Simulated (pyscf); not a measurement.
HO–Si(OH)(F)–F + hydrogen chloride (HCl) -> water (H₂O) + HO–Si(F)(F)–Cl (four-centre exchange; singlet surface; O–Si, Cl–H broken, H–O, Cl–Si formed). PySCF, gas phase, ωB97X-D3(BJ)/def2-SVP geometries. Energies in kJ/mol from the separated reactants.

```json
[
 {"level": "ωB97X-D3(BJ)/def2-TZVP", "barrier": "68.6", "reaction energy": "+13.6"},
 {"level": "PBE/def2-TZVP", "barrier": "(withheld)", "reaction energy": "(withheld)"},
 {"level": "r²SCAN/def2-TZVP", "barrier": "60.9", "reaction energy": "+21.3"},
 {"level": "M06-2X/def2-TZVP", "barrier": "(withheld)", "reaction energy": "+27.7"},
 {"level": "ωB97M-D3(BJ)/def2-TZVP", "barrier": "72.7", "reaction energy": "+21.7"},
 {"level": "HF/def2-TZVP", "barrier": "140.4", "reaction energy": "+33.2"}
]
```

**Question.** Complete the blanks.

**Answer.** 
- PBE/def2-TZVP, barrier: 58.3
- PBE/def2-TZVP, reaction energy: +15.8
- M06-2X/def2-TZVP, barrier: 71.2

The functionals in the table span 14.4 kJ/mol in this barrier, from PBE to ωB97M-D3(BJ)/def2-TZVP. On the reactant side the descent ends in a complex, 25.0 kJ/mol under the separated species and 93.5 kJ/mol under the saddle at ωB97X-D3(BJ)/def2-TZVP. On the product side the descent ends in an adduct with a O–Si contact (not fully relaxed), 33.9 kJ/mol over the separated products and 21.0 kJ/mol under the saddle at ωB97X-D3(BJ)/def2-TZVP. What is counted as broken (O–Si) persists as a longer contact in the product adduct; parting that adduct is a step of its own. One saddle was located; it need not be the lowest between these sides.
